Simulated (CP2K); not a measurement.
# HF/6-31G(d) (spherical functions) run of C4H10S (isobutyl mercaptan)

What is the energy change on altering one bond length of C4H10S (isobutyl mercaptan) at HF/6-31G* (spherical functions)? 

The calculation is run with CP2K 2026.2.

### 1 The structure to begin with

C4H10S: 15 atoms, total charge 0, spin state singlet. As SMILES, `CC(C)CS`. The coordinates come from a PBE0-D4/def2-TZVP relaxation. This is one conformer, not always the lowest.

Bond lengths: C1–C2 1.522 Å, C2–C3 1.522 Å, C2–C4 1.524 Å, C4–S5 1.818 Å, C1–H6 1.092 Å, C1–H7 1.095 Å, C1–H8 1.092 Å, C2–H9 1.097 Å, C3–H10 1.093 Å, C3–H11 1.095 Å, C3–H12 1.092 Å, C4–H13 1.091 Å, C4–H14 1.094 Å, S5–H15 1.341 Å. Some angles: C1–C2–C3 110.9°, C1–C2–C4 112.1°, C3–C2–C4 109.4°, C2–C4–S5 110.7°, C1–C2–H9 108.5°, C3–C2–H9 108.3°, C4–C2–H9 107.6°, C2–C1–H6 112.0°, C2–C1–H7 110.5°, C2–C1–H8 110.7°.

### 2 A single-point energy at HF/6-31G(d) (spherical functions)

File calc.inp:

```
&GLOBAL
  PROJECT_NAME calc
  RUN_TYPE ENERGY
  PRINT_LEVEL MEDIUM
&END GLOBAL
&FORCE_EVAL
  METHOD QUICKSTEP
  &DFT
    BASIS_SET_FILE_NAME ./6_31gs.basis
    POTENTIAL_FILE_NAME POTENTIAL
    ! Quickstep
    &QS
      METHOD GAPW
      EPS_DEFAULT 1.0E-10
    &END QS
    &MGRID
      CUTOFF 280
      REL_CUTOFF 50
      NGRIDS 4
    &END MGRID
    &POISSON
      PERIODIC NONE
      POISSON_SOLVER MULTIPOLE
    &END POISSON
    ! SCF settings
    &SCF
      SCF_GUESS ATOMIC
      EPS_SCF 1.0E-07
      MAX_SCF 150
      ADDED_MOS 10
      &DIAGONALIZATION
        ALGORITHM STANDARD
      &END DIAGONALIZATION
      &MIXING
        METHOD DIRECT_P_MIXING
        ALPHA 0.4
      &END MIXING
    &END SCF
    ! exchange and correlation
    &XC
      &XC_FUNCTIONAL NONE
      &END XC_FUNCTIONAL
      &HF
        FRACTION 1
        &SCREENING
          EPS_SCHWARZ 1.0E-10
        &END SCREENING
        &MEMORY
          MAX_MEMORY 1050
        &END MEMORY
      &END HF
    &END XC
    ! extra output
    &PRINT
      &MOMENTS
        PERIODIC F
        REFERENCE COM
        MAX_MOMENT 1
      &END MOMENTS
      &MO ON
        ENERGIES T
        OCCUPATION_NUMBERS T
        NDIGITS 6
        &EACH
          QS_SCF 0
        &END EACH
        ADD_LAST NUMERIC
      &END MO
      &LOWDIN ON
      &END LOWDIN
      &HIRSHFELD OFF
      &END HIRSHFELD
    &END PRINT
  &END DFT
  ! structure
  &SUBSYS
    &CELL
      ABC 11 11.7 10.3
      PERIODIC NONE
    &END CELL
    &COORD
      SCALED T
      C    0.38543182   0.38964103   0.57925243
      C    0.50255000   0.44535043   0.53262136
      C    0.59633182   0.35538462   0.49555340
      C    0.48123182   0.52494017   0.41777670
      S    0.38339545   0.64341880   0.46401942
      H    0.31788636   0.45281197   0.60895146
      H    0.34513182   0.33779487   0.50195146
      H    0.40299545   0.33356410   0.66196117
      H    0.53988636   0.49688889   0.61217476
      H    0.68211364   0.39432479   0.46540777
      H    0.56329545   0.30255556   0.41526214
      H    0.61525000   0.29864103   0.57733010
      H    0.56789545   0.55935897   0.38409709
      H    0.43913182   0.47758974   0.33803883
      H    0.39225000   0.70135897   0.35202913
    &END COORD
    &KIND C
      BASIS_SET 6-31Gs
      POTENTIAL ALL
      LEBEDEV_GRID 194
      RADIAL_GRID 100
    &END KIND
    &KIND S
      BASIS_SET 6-31Gs
      POTENTIAL ALL
      LEBEDEV_GRID 194
      RADIAL_GRID 100
    &END KIND
    &KIND H
      BASIS_SET 6-31Gs
      POTENTIAL ALL
      LEBEDEV_GRID 194
      RADIAL_GRID 100
    &END KIND
  &END SUBSYS
&END FORCE_EVAL
```

The run is started by

```console
$ OMP_NUM_THREADS=1 cp2k.psmp -i calc.inp > calc.out 2>&1
```

Log:

```text
CP2K| version string:                                       CP2K version 2026.2
[...]
 GLOBAL| Method name                                                        CP2K
[...]
 GLOBAL| Run type                                                         ENERGY
[...]
 DFT| Spin restricted Kohn-Sham (RKS) calculation                            RKS
 DFT| Multiplicity                                                             1
[...]
 DFT| Charge                                                                   0
[...]
 QS| Method:                                                                GAPW
[...]
 QS| Density cutoff [a.u.]:                                                140.0
[...]
 QS| Relative density cutoff [a.u.]:                                        25.0
[...]
                             - Atoms:                                         15
[...]
                             - Spherical basis functions:                     94
[...]
 Number of electrons:                                                         50
[...]
     1 P_Mix/Diag. 0.40E+00    4.3     0.41772743      -556.5622915410 -5.57E+02
[...]
    15 DIIS/Diag.  0.87E-07    0.4     0.00000006      -554.7993776781 -5.68E-13
  *** SCF run converged in    15 steps ***
[...]
  Overlap energy of the core charge distribution:               0.00000776356278
  Self energy of the core charge distribution:               -302.49921819373878
  Core Hamiltonian energy:                                   -252.59648004310154
  Hartree energy:                                              89.48218948430595
  Exchange-correlation energy:                                  0.00000000000000
  Hartree-Fock Exchange energy:                               -49.40181350085737
[...]
                     Mulliken Population Analysis
 #  Atom  Element  Kind  Atomic population                           Net charge
       1     C        1          6.491133                             -0.491133
       2     C        1          6.177375                             -0.177375
       3     C        1          6.482806                             -0.482806
       4     C        1          6.458339                             -0.458339
       5     S        2         16.062731                             -0.062731
       6     H        3          0.809133                              0.190867
       7     H        3          0.840537                              0.159463
       8     H        3          0.832829                              0.167171
       9     H        3          0.820532                              0.179468
      10     H        3          0.833408                              0.166592
      11     H        3          0.838974                              0.161026
      12     H        3          0.828076                              0.171924
[...]
  Dipole moment [Debye]
    X=  0.1100791E+01 Y= -0.9680526E+00 Z= -0.9898887E+00  Total=      1.7688264
 ENERGY| Total FORCE_EVAL ( QS ) energy [hartree]           -554.799377678108954
[...]
```

Wall time 11 s (1 thread of Arm Neoverse V2, shared host); peak memory 0.67 GiB.

### 3 The distorted shape

File gas.inp:

```
&GLOBAL
  PROJECT gas
  RUN_TYPE ENERGY
  PRINT_LEVEL MEDIUM
&END GLOBAL

&FORCE_EVAL
  METHOD Quickstep
  &DFT
    BASIS_SET_FILE_NAME ./6_31gs.basis
    POTENTIAL_FILE_NAME POTENTIAL
    CHARGE 0
    MULTIPLICITY 1
    &QS
      METHOD GAPW
      EPS_DEFAULT 1.0E-10
    &END QS
    &MGRID
      CUTOFF 280
      REL_CUTOFF 50
      NGRIDS 4
    &END MGRID
    &POISSON
      PERIODIC NONE
      POISSON_SOLVER MULTIPOLE
    &END POISSON
    &SCF
      SCF_GUESS ATOMIC
      EPS_SCF 1.0E-07
      MAX_SCF 100
      ADDED_MOS 10
      &DIAGONALIZATION
        ALGORITHM STANDARD
      &END DIAGONALIZATION
      &MIXING
        METHOD DIRECT_P_MIXING
        ALPHA 0.4
      &END MIXING
    &END SCF
    &XC
      &XC_FUNCTIONAL NONE
      &END XC_FUNCTIONAL
      &HF
        FRACTION 1
        &SCREENING
          EPS_SCHWARZ 1.0E-10
          SCREEN_ON_INITIAL_P F
        &END SCREENING
        &INTERACTION_POTENTIAL
          POTENTIAL_TYPE COULOMB
        &END INTERACTION_POTENTIAL
        &MEMORY
          MAX_MEMORY 1050
        &END MEMORY
      &END HF
    &END XC
    &PRINT
      &MOMENTS
        PERIODIC F
        REFERENCE COM
        MAX_MOMENT 1
      &END MOMENTS
      &MO ON
        ENERGIES T
        OCCUPATION_NUMBERS T
        NDIGITS 6
        &EACH
          QS_SCF 0
        &END EACH
        ADD_LAST NUMERIC
      &END MO
      &LOWDIN ON
      &END LOWDIN
      &HIRSHFELD OFF
      &END HIRSHFELD
    &END PRINT
  &END DFT
  &SUBSYS
    &CELL
      ABC [angstrom] 11 11.7 10.3
      PERIODIC NONE
    &END CELL
    &COORD
      C     -1.117604    -0.764949     0.755092
      C      0.170696    -0.113149     0.274792
      C      1.202296    -1.165749    -0.107008
      C     -0.063804     0.818051    -0.908108
      S     -1.140004     2.204251    -0.431808
      H     -1.860604    -0.025849     1.060992
      H     -1.560904    -1.371549    -0.041108
      H     -0.924404    -1.421049     1.606992
      H      0.643000     0.580300     1.217100
      H      2.145896    -0.710149    -0.417508
      H      0.838896    -1.783849    -0.934008
      H      1.410396    -1.829649     0.735292
      H      0.889496     1.220751    -1.255008
      H     -0.526904     0.264051    -1.729408
      H     -1.042604     2.882151    -1.585308
    &END COORD
    &TOPOLOGY
      &CENTER_COORDINATES
      &END CENTER_COORDINATES
    &END TOPOLOGY
    &KIND C
      BASIS_SET 6-31Gs
      POTENTIAL ALL
      LEBEDEV_GRID 194
      RADIAL_GRID 100
    &END KIND
    &KIND S
      BASIS_SET 6-31Gs
      POTENTIAL ALL
      LEBEDEV_GRID 194
      RADIAL_GRID 100
    &END KIND
    &KIND H
      BASIS_SET 6-31Gs
      POTENTIAL ALL
      LEBEDEV_GRID 194
      RADIAL_GRID 100
    &END KIND
  &END SUBSYS
&END FORCE_EVAL
```

The run is started by

```console
$ OMP_NUM_THREADS=1 cp2k.psmp -i gas.inp -o gas.out
```

Log:

```text
CP2K| version string:                                       CP2K version 2026.2
[...]
 GLOBAL| Method name                                                        CP2K
[...]
 GLOBAL| Run type                                                         ENERGY
[...]
 DFT| Spin restricted Kohn-Sham (RKS) calculation                            RKS
 DFT| Multiplicity                                                             1
[...]
 DFT| Charge                                                                   0
[...]
 QS| Method:                                                                GAPW
[...]
 QS| Density cutoff [a.u.]:                                                140.0
[...]
 QS| Relative density cutoff [a.u.]:                                        25.0
[...]
                             - Atoms:                                         15
[...]
                             - Spherical basis functions:                     94
[...]
 Number of electrons:                                                         50
[...]
     1 P_Mix/Diag. 0.40E+00    4.3     0.39807226      -556.4360905647 -5.56E+02
[...]
    16 DIIS/Diag.  0.12E-06    0.4     0.00000008      -554.7852864838  1.14E-13
  *** SCF run converged in    16 steps ***
[...]
  Overlap energy of the core charge distribution:               0.00000704173188
  Self energy of the core charge distribution:               -302.49921819373878
  Core Hamiltonian energy:                                   -252.74875399599597
  Hartree energy:                                              89.60871141714735
  Exchange-correlation energy:                                  0.00000000000000
  Hartree-Fock Exchange energy:                               -49.34258542210555
[...]
                     Mulliken Population Analysis
 #  Atom  Element  Kind  Atomic population                           Net charge
       1     C        1          6.484624                             -0.484624
       2     C        1          6.166797                             -0.166797
       3     C        1          6.476281                             -0.476281
       4     C        1          6.450813                             -0.450813
       5     S        2         16.058519                             -0.058519
       6     H        3          0.807013                              0.192987
       7     H        3          0.840109                              0.159891
       8     H        3          0.830297                              0.169703
       9     H        3          0.868102                              0.131898
      10     H        3          0.830905                              0.169095
      11     H        3          0.838785                              0.161215
      12     H        3          0.825713                              0.174287
[...]
  Dipole moment [Debye]
    X=  0.1025499E+01 Y= -0.1068471E+01 Z= -0.1123004E+01  Total=      1.8586062
 ENERGY| Total FORCE_EVAL ( QS ) energy [hartree]           -554.785286483779714
[...]
```

Wall time 12 s (1 thread of Arm Neoverse V2, shared host); peak memory 0.67 GiB.

### 4 Results

Level: HF/6-31G* (spherical functions).

| quantity | value |
| --- | --- |
| first shape: total energy | -554.79938 Eh |
| first shape: dipole moment | 1.77 D |
| first shape: HOMO energy | -9.55 eV |
| first shape: LUMO energy | 4.83 eV |
| first shape: HOMO–LUMO gap | 14.38 eV |
| distorted shape: total energy | -554.78529 Eh |
| distorted shape: dipole moment | 1.86 D |
| distorted shape: HOMO energy | -9.55 eV |
| distorted shape: LUMO energy | 4.81 eV |
| distorted shape: HOMO–LUMO gap | 14.36 eV |
| energy change with the C2–H9 bond stretched from 1.097 to 1.262 Å | 0.383 eV |

With the C2–H9 bond stretched from 1.097 to 1.262 Å the energy rises by 0.38 eV (37.0 kJ/mol). The first shape isn't relaxed at this level, so the change isn't measured from a minimum.
